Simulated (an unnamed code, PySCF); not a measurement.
System: C4H6O2 (charge 0, singlet). SMILES: O=C(C(=O)C)C
Coordinates optimised at B3LYP-D3(BJ)/def2-TZVP (unnamed code):
```
C
O 1 1.2079
C 1 1.5003 2 124.27
H 3 1.0870 1 109.70 2 0.00
H 3 1.0918 4 110.55 1 121.42
H 3 1.0918 4 110.55 5 117.17
C 1 1.5499 2 119.32 3 -180.00
O 7 1.2079 1 119.32 2 -180.00
C 7 1.5003 8 124.27 1 -180.00
H 9 1.0870 7 109.70 8 0.00
H 9 1.0918 10 110.55 7 -121.42
H 9 1.0918 10 110.55 11 -117.17
```
Charge 0, spin multiplicity 1.

PBE beside other levels, property by property. Cores are frozen in the correlated levels unless marked. UHF or UKS for open shells. Spin-orbit coupling is left out. No relativistic terms. CBS(X,Y): correlation extrapolated as X^-3; Hartree-Fock from the larger set. [CCSD(T)-MP2]/basis is that difference in the basis named. Rows marked 298 K are enthalpies with B3LYP-D3(BJ) harmonic zero-point and thermal terms. Enthalpies of formation rest on the atoms' values in the G2/97 table (older ones for B and Si), with no core term in the frozen-core levels. Frequencies are from the unnamed code or PySCF. The coupled-cluster column (unnamed code) is a level with limits of its own: RI-MP2/CBS(cc-pVTZ,cc-pVQZ)+[CCSD(T)-MP2]/cc-pVTZ.

| property | PBE0/def2-TZVPD (unnamed code) | CAM-B3LYP/def2-TZVPD (unnamed code) | CCSD(T)/cc-pVDZ (unnamed code) | coupled cluster | measured |
|---|---|---|---|---|---|
| enthalpy of formation at 298 K by atomisation (kcal/mol) | -81.9 | -78.1 | 13.0 | -76.9 | -78.0 |
| C-C bond dissociation enthalpy, 298 K, to C[C]=O + C[C]=O (kcal/mol) | 69.3 | 67.5 | 71.4 | 74.4 | - |
| C-C bond dissociation enthalpy, 298 K, to [CH3] (CH3) + CC(=O)[C]=O (kcal/mol) | 78.9 | 79.7 | 85.9 | 87.6 | - |

Measured values: Active Thermochemical Tables 1.112 (ions: stationary electron), as tabulated in the package chemicals; they hold spin-orbit effects, and any other conformers, which all levels lack, and core correlation, which the frozen-core levels lack.

### Question
What does PBE/def2-TZVPD (unnamed code) give for each property, and on which side of the measured value, or else of coupled cluster, does it fall?

### Answer

- enthalpy of formation at 298 K by atomisation: PBE lies 36.9 kcal/mol below the measured value; PBE gives -114.9 kcal/mol.
- C-C bond dissociation enthalpy, 298 K, to C[C]=O + C[C]=O: PBE lies 7.1 kcal/mol below coupled cluster; PBE gives 67.3 kcal/mol.
- C-C bond dissociation enthalpy, 298 K, to [CH3] (CH3) + CC(=O)[C]=O: PBE lies 11.9 kcal/mol below coupled cluster; PBE gives 75.7 kcal/mol.
